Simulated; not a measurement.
We consider chalcopyrite AgAlSe2, described by LDA (plane waves, PAW).

Run with plane-wave cutoff 520 eV, 8×8×8 k mesh, Fermi–Dirac smearing 0.01 eV, no spin polarisation, scalar-relativistic PAW data made under PBE.

Results at a series of volumes:

```tsv
V (Å³/atom)	E − E_lowest (meV/atom)
22.359	8.57
22.825	2.06
23.291	0.00
23.757	1.93
24.223	7.41
```

### Question
What bulk modulus B0 and pressure derivative B′ does a third-order Birch–Murnaghan fit give?

### Answer
V0 = 23.290 Å³/atom, B0 = 68.4 GPa, B′ = 4.6 (fit to the energies at full precision).

Shape and atoms are relaxed at each volume.

Note: the bulk modulus comes from volumes at which shape and atoms were relaxed.

Static lattice: no zero-point or thermal effects.
